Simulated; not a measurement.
The input, for the program:

```yaml
crystal:
  periodic: [false, false, false]
  atoms:
    - {symbol: C, position_ang: [0.000000, -0.329717, 1.708835]}
    - {symbol: Ge, position_ang: [0.000000, 0.104328, 0.002227]}
    - {symbol: N, position_ang: [0.000000, -0.265212, -1.671357]}
    - {symbol: H, position_ang: [0.000000, 0.095735, 2.702665]}
basis:
  gaussian: {orbitals: cc-pVDZ}
magnetization: {spin_polarized: true, initial_magnetization: 2}
correlation: {method: ccsdt_q, electrons: outside_noble_gas}
```

```sh
$ dft run in.yaml --threads 1 --pin off --events-out ev --progress --plain --max-ram 2393MiB
```

Log:

```
1140 factors; integrals over basis functions are off by at most 1.8e-7 eV
mean field evaluation 1: about -58988.9129 eV, gradient 2.7e1 eV
mean field evaluation 2: about -58988.9173 eV, gradient 2.7e1 eV
mean field evaluation 4: about -58994.1158 eV, gradient 5.7e0 eV
mean field evaluation 8: about -58995.8025 eV, gradient 7.8e-1 eV
mean field evaluation 16: about -58995.8332 eV, gradient 2.6e-6 eV
mean field evaluation 32: about -58993.4213 eV, gradient 4.9e0 eV
mean field evaluation 64: about -58992.1110 eV, gradient 4.8e0 eV
mean field evaluation 96: about -58994.5521 eV, gradient 4.3e-1 eV
mean field evaluation 128: about -58994.6001 eV, gradient 5.6e-1 eV
mean field evaluation 160: about -58994.4835 eV, gradient 6.0e-1 eV
mean field -58995.83320331 eV, -2168.0568814096 hartree, gradient 2.6e-6 eV, S^2 3.054769; 4 other end points of the search recorded, 0 dependent functions left out
determinant -58995.83320331 eV, -2168.0568814096 hartree, with singles and doubles -59004.74645503 eV, -2168.3844373687 hartree
determinant -58994.16900914 eV, -2167.9957234020 hartree, with singles and doubles -59003.47951364 eV, -2168.3378781314 hartree
16 core orbitals not correlated: weight in the atoms' cores, before any rotation towards them, 0.991 or more for the frozen orbitals, at most 0.007 for the correlated occupied ones
reference -58995.83320331 eV, -2168.0568814096 hartree; 8, 6 occupied and 36, 38 virtual orbitals, 1140 factors
second order -7.19797545 eV of doubles, -0.00000000 eV of singles
...
cycle  21  -9.54714358 eV  change   -2.4e-6 eV  update   3.1e-5
cycle  22  -9.54718236 eV  change   -3.9e-5 eV  update   2.3e-5
cycle  23  -9.54723803 eV  change   -5.6e-5 eV  update   1.7e-5
cycle  24  -9.54726197 eV  change   -2.4e-5 eV  update   1.1e-5
cycle  25  -9.54727268 eV  change   -1.1e-5 eV  update   7.1e-6
cycle  26  -9.54727855 eV  change   -5.9e-6 eV  update   4.8e-6
cycle  27  -9.54728624 eV  change   -7.7e-6 eV  update   3.4e-6
cycle  28  -9.54729236 eV  change   -6.1e-6 eV  update   2.1e-6
cycle  29  -9.54729424 eV  change   -1.9e-6 eV  update   1.4e-6
cycle  30  -9.54729534 eV  change   -1.1e-6 eV  update   9.9e-7
perturbative correction -0.08051980 eV, -0.0029590482 hartree
Total energy: -59005.46101845 eV, -2168.4106970899 hartree
```

Ran on 1 thread of Arm Neoverse V2, shared host: 80 s wall, 0.68 GiB peak host memory.
